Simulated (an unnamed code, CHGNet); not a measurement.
**Chalcopyrite AgAlSe₂: formation enthalpy by level of theory**

No measured value is used here.

```tsv
level (code)	value (eV/atom)
CHGNet-r²SCAN	-0.757
LDA (unnamed code)	(withheld)
PBE (unnamed code)	-0.619
revPBE (unnamed code)	-0.600
PBE-D3(BJ) (unnamed code)	-0.552
PBE-D4 (unnamed code)	-0.556
rVV10 (unnamed code)	-0.595
r²SCAN (unnamed code)	(withheld)
HSE06 (unnamed code)	(withheld)
```

Task: Some entries are withheld; supply them.

Result: 
- LDA (unnamed code), value (eV/atom): -0.573
- r²SCAN (unnamed code), value (eV/atom): -0.740
- HSE06 (unnamed code), value (eV/atom): -0.771

PBE, revPBE, r²SCAN: an element that serves as reference has a cell well above its measured volume. Each level is taken at its own relaxed cell. Cutoffs and k meshes differ between the levels. The unnamed code's density-functional and Hartree–Fock values are scalar-relativistic unless marked +SOC, with PAW data made under PBE.

Machine-learned potentials (CHGNet-r²SCAN) are trained on DFT data: a solid inside that data is no test of them.
